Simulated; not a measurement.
Two isomers of C3H5NS: A = `CC1=NCS1`, B = `CC1(S)C=N1`.

Calculated with an electronic-structure code (gas phase, PBE0-D4/def2-TZVP geometries, no zero-point term in ΔE). CCSD(T)/CBS adds triple-zeta CCSD(T) − MP2 to the extrapolated MP2 energy (def2 sets, frozen cores). Functionals use def2-TZVPP. B3LYP here is the variant with VWN-RPA as its local correlation; programs differ in this. One conformer a species, not always the lowest.

A:

```xyz
10

C     1.6626   -0.1015   -0.3007
C     0.2129   -0.0612   -0.0229
N    -0.6028    0.9145   -0.1817
C    -1.7819    0.2107    0.2884
S    -0.8296   -1.3375    0.6093
H     2.2221   -0.3270    0.6104
H     1.9791    0.8667   -0.6895
H     1.8923   -0.8793   -1.0328
H    -2.5460    0.0798   -0.4785
H    -2.2086    0.6347    1.1980
```

B:

Z-matrix (Å, degrees):
```
C
C 1 1.500
H 1 1.090 2 110.0
H 1 1.093 2 110.4 3 -119.8
H 1 1.093 2 110.9 3 120.3
S 2 1.801 1 111.2 3 177.6
C 2 1.432 1 123.9 3 -23.7
N 2 1.509 1 119.0 3 36.0
H 6 1.341 2 96.3 1 -178.5
H 7 1.084 2 153.0 1 -83.4
```

(1) Which is lower in electronic energy at CCSD(T)/CBS, and by how much? (Estimate.)

(2) Give E(B) − E(A) in kcal/mol with B2PLYP, B3LYP-D4, ωB97M-V, PBE0-D4, PBE-D4, MP2/def2-TZVPP, CCSD(T)/def2-TZVPP. (An estimate is asked.)

Largest T1 diagnostic: 0.013.

## Answers

(1) The calculation gave: A, by 27.1 kcal/mol.

(2) The calculation gave: B2PLYP 27.8, B3LYP-D4 27.7, ωB97M-V 27.0, PBE0-D4 28.9, PBE-D4 28.6, MP2/def2-TZVPP 26.9, CCSD(T)/def2-TZVPP 27.0. None reverses the order clearly.

Wall-clock times of runs on species here (10 atoms): PBE-D4/def2-TZVPP single point (2 runs), 1.8 to 3.1 s each; B3LYP-D4/def2-TZVPP single point (2 runs), 3 to 5.5 s each; PBE0-D4/def2-TZVP relaxation (2 runs), 18 to 28 s each; PBE0-D4/def2-TZVP vibrational analysis, 3.2 min. They ran on 4 threads of Arm Neoverse V2 or virtual AMD Turin. The hosts were shared, so the times are rough. The program was a development build.
